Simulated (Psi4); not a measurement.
# H2SO4 (sulfuric acid): M06-L/cc-pVDZ

Aim: the vertical singlet–triplet gap of H2SO4 (sulfuric acid) at M06-L/cc-pVDZ, from 2 runs. 

The results are computed with Psi4 1.11.

6 further runs of the same task are left out: 3 that didn't finish, 3 set aside as unsound or not needed. Runs told in other sessions of the task aren't counted.

## (1) Starting point

H2SO4: 7 atoms, total charge 0, spin state singlet. SMILES: `O=S(=O)(O)O`. The shape is that of a PBE0-D4/def2-TZVP optimisation. This is one conformer, not always the lowest.

Bond lengths: O1–S2 1.416 Å, S2–O3 1.416 Å, S2–O4 1.580 Å, S2–O5 1.580 Å, O4–H6 0.967 Å, O5–H7 0.967 Å. Angles: O1–S2–O3 123.9°, O1–S2–O4 105.7°, O1–S2–O5 108.7°, O3–S2–O4 108.7°, O3–S2–O5 105.7°, O4–S2–O5 102.2°, S2–O4–H6 108.9°, S2–O5–H7 108.9°.

## (2) Energy and forces at M06-L/cc-pVDZ

h2o4s.xyz reads:

```xyz
7
H2O4S
O     -0.977140    -0.371350    -1.312510
S     -0.435020    -0.127290    -0.027420
O     -1.167740    -0.256280     1.177330
O      0.179190     1.327270    -0.092530
O      0.851910    -1.025550     0.157520
H      0.309320     1.652230     0.809120
H      1.239490    -1.199010    -0.711500
```

calc.py reads:

```python
import psi4

psi4.set_memory('2200 MB')
psi4.set_num_threads(1)
psi4.core.set_output_file('h2o4s.out', False)

with open('h2o4s.xyz') as f:
    atoms = ''.join(f.readlines()[2:])
m = psi4.geometry('0 1\n' + atoms + 'symmetry c1\nno_reorient\nno_com')

psi4.set_options({
    'puream': True,
    'e_convergence': 1e-09,
    'd_convergence': 1e-08,
    'scf_type': 'pk',
    'dft_radial_points': 99,
    'dft_spherical_points': 590,
})

energy_value, wavefunction = psi4.gradient("m06-l/cc-pVDZ", molecule=m, return_wfn=True)
psi4.oeprop(wavefunction, "MULLIKEN_CHARGES", "QUADRUPOLE", "MAYER_INDICES")
print('gradient / Eh bohr^-1')
print(energy_value.np.round(6))
print(f'energy = {wavefunction.energy():.10f} Eh')
for k, v in sorted(psi4.core.scalar_variables().items()):
    print(f'{k:45s} {v:18.10f}')
```

Launch:

```
python calc.py
```

h2o4s.out:

```text
[...]
  Running in c1 symmetry.
[...]
  Nuclear repulsion =  290.956747901637414
[...]
  Multiplicity = 1
[...]
  Nalpha       = 25
  Nbeta        = 25
[...]
    Number of basis functions: 84
[...]
   @RKS iter   1:  -699.81615560089347    6.90523e-01   1.23340e-02 ADIIS/DIIS
[...]
   @RKS iter  11:  -700.19530293810419   -3.31966e-11   8.39567e-09 DIIS
[...]
    Orbital Energies [Eh]
    ---------------------
    Doubly Occupied:
       1A    -88.823213     2A    -19.048589     3A    -19.048575
       4A    -18.990880     5A    -18.990877     6A     -8.146676
       7A     -6.056370     8A     -6.055462     9A     -6.053921
      10A     -1.182485    11A     -1.064531    12A     -1.042331
      13A     -1.029325    14A     -0.664632    15A     -0.595429
      16A     -0.499301    17A     -0.481303    18A     -0.450245
      19A     -0.407809    20A     -0.379176    21A     -0.349924
      22A     -0.342629    23A     -0.304998    24A     -0.302350
      25A     -0.290777
[...]
  @RKS Final Energy:  -700.19530293810419
   => Energetics <=
    Nuclear Repulsion Energy =            290.9567479016374136
    One-Electron Energy =               -1542.1347052732974134
    Two-Electron Energy =                 612.0469098264927652
    DFT Exchange-Correlation Energy =     -61.0642553929370493
    Empirical Dispersion Energy =           0.0000000000000000
    VV10 Nonlocal Energy =                  0.0000000000000000
    Total Energy =                       -700.1953029381041915
[...]
  -Total Gradient:
     Atom            X                  Y                   Z
    ------   -----------------  -----------------  -----------------
       1        0.019990339640     0.008178642536     0.053188898047
       2       -0.001793779774    -0.000520760883    -0.000126544639
       3        0.027242565706     0.005642343585    -0.050199758157
       4       -0.014827765767    -0.032657934019     0.007326346214
       5       -0.029078178803     0.019805369099    -0.010093639010
       6       -0.000399886078    -0.000513438679    -0.004159691753
       7       -0.001092234665     0.000077803630     0.004067000944
[...]
 Multipole Moments:
 ------------------------------------------------------------------------------------
     Multipole            Electronic (a.u.)      Nuclear  (a.u.)        Total (a.u.)
 ------------------------------------------------------------------------------------
 L = 1.  Multiply by 2.5417464519 to convert [e a0] to [Debye]
 Dipole X            :         28.2213856          -27.0641851            1.1572005
 Dipole Y            :          8.2579209           -7.9192753            0.3386457
 Dipole Z            :          1.7786213           -1.7057046            0.0729167
 Magnitude           :                                                    1.2079365
 L = 2.  Multiply by 1.3450342976 to convert [e a0^2] to [Debye ang]
 Quadrupole XX       :       -130.5866577          104.5255127          -26.0611450
 Quadrupole XY       :         -1.6033566            0.4327362           -1.1706204
[...]
  Mulliken Charges: (a.u.)
   Center  Symbol    Alpha    Beta     Spin     Total
       1     O     4.22331  4.22331  0.00000 -0.44662
       2     S     7.42718  7.42718  0.00000  1.14564
       3     O     4.22331  4.22331  0.00000 -0.44663
       4     O     4.16724  4.16724  0.00000 -0.33448
       5     O     4.16724  4.16724  0.00000 -0.33448
       6     H     0.39586  0.39586  0.00000  0.20828
       7     H     0.39586  0.39586  0.00000  0.20828
   Total alpha = 25.00000, Total beta = 25.00000, Total charge =  0.00000
  Mayer Bond Indices:
[...]
```

The script printed:

```text
gradient / Eh bohr^-1
[[ 1.9990e-02  8.1790e-03  5.3189e-02]
 [-1.7940e-03 -5.2100e-04 -1.2700e-04]
 [ 2.7243e-02  5.6420e-03 -5.0200e-02]
 [-1.4828e-02 -3.2658e-02  7.3260e-03]
 [-2.9078e-02  1.9805e-02 -1.0094e-02]
 [-4.0000e-04 -5.1300e-04 -4.1600e-03]
 [-1.0920e-03  7.8000e-05  4.0670e-03]]
energy = -700.1953029381 Eh
CURRENT ENERGY                                   -700.1953029381
CURRENT REFERENCE ENERGY                         -700.1953029381
DD SOLVATION ENERGY                                 0.0000000000
DFT FUNCTIONAL TOTAL ENERGY                      -700.1953029381
DFT TOTAL ENERGY                                 -700.1953029381
DFT VV10 ENERGY                                     0.0000000000
DFT XC ENERGY                                     -61.0642553929
GRID ELECTRONS ALPHA                               25.0000002147
GRID ELECTRONS BETA                                25.0000002147
GRID ELECTRONS TOTAL                               50.0000004294
NUCLEAR REPULSION ENERGY                          290.9567479016
ONE-ELECTRON ENERGY                             -1542.1347052733
PCM POLARIZATION ENERGY                             0.0000000000
PE ENERGY                                           0.0000000000
SCF ITERATION ENERGY                             -700.1953029381
SCF ITERATIONS                                     11.0000000000
SCF TOTAL ENERGY                                 -700.1953029381
TWO-ELECTRON ENERGY                               612.0469098265
XC GRID RADIAL POINTS                              99.0000000000
XC GRID SPHERICAL POINTS                          590.0000000000
XC GRID TOTAL POINTS                           385655.0000000000
```

Wall time 70 s (1 thread of Intel Xeon Platinum 8259CL at 2.50GHz (Skylake/Cascade Lake), shared host); peak memory 1.5 GiB.

## (3) The triplet at the same level

job.inp reads:

```
memory 2.2 GB

molecule molecule1 {
  0 3
  O     -0.977140    -0.371350    -1.312510
  S     -0.435020    -0.127290    -0.027420
  O     -1.167740    -0.256280     1.177330
  O      0.179190     1.327270    -0.092530
  O      0.851910    -1.025550     0.157520
  H      0.309320     1.652230     0.809120
  H      1.239490    -1.199010    -0.711500
  symmetry c1
  no_reorient
  no_com
}

set globals {
  basis cc-pVDZ
  reference uks
  puream true
  e_convergence 1e-09
  d_convergence 1e-08
  scf_type pk
  dft_radial_points 99
  dft_spherical_points 590
  maxiter 100
}

e, wfn = gradient('m06-l', return_wfn=True)
oeprop(wfn, 'DIPOLE', 'QUADRUPOLE', 'MAYER_INDICES', title='M06-L')
```

Launch:

```
psi4 job.inp job.out -n 1
```

job.out:

```text
[...]
  Running in c1 symmetry.
[...]
  Nuclear repulsion =  290.956747901637414
[...]
  Multiplicity = 3
[...]
  Nalpha       = 26
  Nbeta        = 24
[...]
    Number of basis functions: 84
[...]
   @UKS iter   1:  -699.58107842707761    9.25600e-01   1.07229e-02 DIIS/ADIIS
[...]
   @UKS iter  19:  -699.89326069734034   -9.09495e-12   5.80102e-09 DIIS
[...]
   @S^2 Observed:                2.005794128E+00
[...]
    Orbital Energies [Eh]
    ---------------------
    Alpha Occupied:
       1A    -88.840063     2A    -19.095373     3A    -19.095359
       4A    -19.053553     5A    -19.053549     6A     -8.168548
       7A     -6.077994     8A     -6.076760     9A     -6.076583
      10A     -1.233164    11A     -1.112375    12A     -1.098162
      13A     -1.092914    14A     -0.704205    15A     -0.632352
      16A     -0.552224    17A     -0.532473    18A     -0.495728
      19A     -0.463265    20A     -0.440084    21A     -0.401549
      22A     -0.400309    23A     -0.367731    24A     -0.366482
      25A     -0.353854    26A     -0.032599
    Alpha Virtual:
[...]
  @UKS Final Energy:  -699.89326069734034
   => Energetics <=
    Nuclear Repulsion Energy =            290.9567479016374136
    One-Electron Energy =               -1539.9968109614133027
    Two-Electron Energy =                 610.0619923970516538
    DFT Exchange-Correlation Energy =     -60.9151900346160033
    Empirical Dispersion Energy =           0.0000000000000000
    VV10 Nonlocal Energy =                  0.0000000000000000
    Total Energy =                       -699.8932606973403381
  UHF NO Occupations:
  HONO-2 :   24  A 1.9990859
  HONO-1 :   25  A 1.0000000
[...]
  -Total Gradient:
     Atom            X                  Y                   Z
    ------   -----------------  -----------------  -----------------
       1        0.051551802658     0.027482860733     0.092664094896
       2       -0.024002122912    -0.007022193289    -0.001517874656
       3        0.068549871630     0.007661425880    -0.085087511164
       4       -0.008961603470    -0.056897618137     0.052489100327
       5       -0.031975092594     0.044917693871    -0.055070874912
       6       -0.017453439348    -0.030330164157    -0.058601268198
       7       -0.037652809980     0.014204588104     0.055127917103
[...]
 Multipole Moments:
 ------------------------------------------------------------------------------------
     Multipole            Electronic (a.u.)      Nuclear  (a.u.)        Total (a.u.)
 ------------------------------------------------------------------------------------
 L = 1.  Multiply by 2.5417464519 to convert [e a0] to [Debye]
 Dipole X            :         27.3023557          -27.0641851            0.2381706
 Dipole Y            :          7.9889616           -7.9192753            0.0696864
 Dipole Z            :          1.7207152           -1.7057046            0.0150106
 Magnitude           :                                                    0.2486096
 L = 2.  Multiply by 1.3450342976 to convert [e a0^2] to [Debye ang]
 Quadrupole XX       :       -131.7151547          104.5255127          -27.1896420
 Quadrupole XY       :         -0.6761297            0.4327362           -0.2433935
[...]
```

Wall time 2 min (1 thread of Intel Xeon Platinum 8259CL at 2.50GHz (Skylake/Cascade Lake), shared host); peak memory 1.5 GiB.

## (4) What came out

At M06-L/cc-pVDZ:

| quantity | value |
| --- | --- |
| singlet: total energy | -700.19530 Eh |
| singlet: dipole moment | 3.07 D |
| singlet: HOMO energy | -7.91 eV |
| singlet: LUMO energy | 0.32 eV |
| singlet: HOMO–LUMO gap | 8.23 eV |
| singlet: largest force on an atom | 2.952 eV/Å |
| triplet: total energy | -699.89326 Eh |
| triplet: dipole moment | 0.63 D |
| triplet: HOMO energy (highest over α and β) | -0.89 eV |
| triplet: ⟨S²⟩ | 2.006 |
| triplet: largest force on an atom | 5.633 eV/Å |
| vertical energy of the triplet above the singlet | 8.219 eV |

In words: At this shape the triplet lies 8.22 eV (793 kJ/mol) above the singlet. The largest force (singlet) is 2.95 eV/Å: the shape isn't a stationary point for this species at this level. With no_com the log's rotational constants are taken about the origin, not the centre of mass, so they aren't the molecule's. Mulliken charges (singlet) run from -0.45 on O3 to +1.15 on S2; they depend strongly on the basis.
